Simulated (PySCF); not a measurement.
Electric field gradients and quadrupole coupling constants

C3H3O2S (charge -1).
Geometry (PBE0-D3(BJ)/def2-SVP, Å), atoms numbered from 1 in this order:
```xyz
9
C3H3O2S angstrom
C     -2.2954    0.2278   -0.0895
C     -1.1281   -0.1202   -0.1504
C      0.2541   -0.4844   -0.1343
S      1.4250    0.6679    0.9920
O      2.7092   -0.0841    0.7526
O      1.3320    1.9664    0.2429
H     -3.3127    0.5603   -0.0327
H      0.7703   -0.3247   -1.0922
H      0.4342   -1.5065    0.2296
```

Field gradients from the PBE0/pcSseg-1 density (PySCF, non-relativistic), principal values in atomic units, ordered |Vxx| ≤ |Vyy| ≤ |Vzz|:

```tsv
atom	Vxx	Vyy	Vzz
S4	0.6745	1.3327	-2.0072
O5	-0.4333	-0.9679	1.4012
O6	-0.4232	-0.9733	1.3965
```

Find the asymmetry η = (Vxx − Vyy)/Vzz and the couplings χ = eQV/h (234.96 MHz × Q in barn × V in au), with Q(33S) = −0.0678 b, Q(17O) = −0.0256 b.

```csv
atom,environment,nucleus,η,χzz (MHz),χxx (MHz),χyy (MHz)
S4,sulfur bonded to C and 2 O,33S,0.33,31.98,-10.74,-21.23
O5,oxygen bonded to S,17O,0.38,-8.43,2.61,5.82
O6,oxygen bonded to S,17O,0.39,-8.40,2.55,5.85
```

What is Vzz at S4 in SI units (1 au = 9.71736 × 10²¹ V/m²)?

-2.0072 au = -19.505 × 10²¹ V/m².

And the gradient at the other heavy atoms, for which no coupling is worked out here?

```csv
atom,environment,Vzz (au),η
C1,terminal alkyne carbon,-0.172,0.42
C2,alkyne carbon,-0.357,0.06
C3,sp3 carbon bound to sulfur,0.100,0.34
```

Were the hydrogens deuterons (Q(2H) = 0.00286 b), χzz would run from 198 kHz (H8) to 242 kHz (H7).

One conformer (not necessarily the lowest) at the PBE0-D3(BJ)/def2-SVP geometry, without solvent, vibrations or thermal averaging. The pcSseg-1 basis has no diffuse functions, a weakness for an anion. A larger basis could move these couplings by a tenth or more.

The run behind these numbers computed NMR shieldings as well. The run took 8.5 s of wall time on Arm Neoverse V1, one thread, shared host.
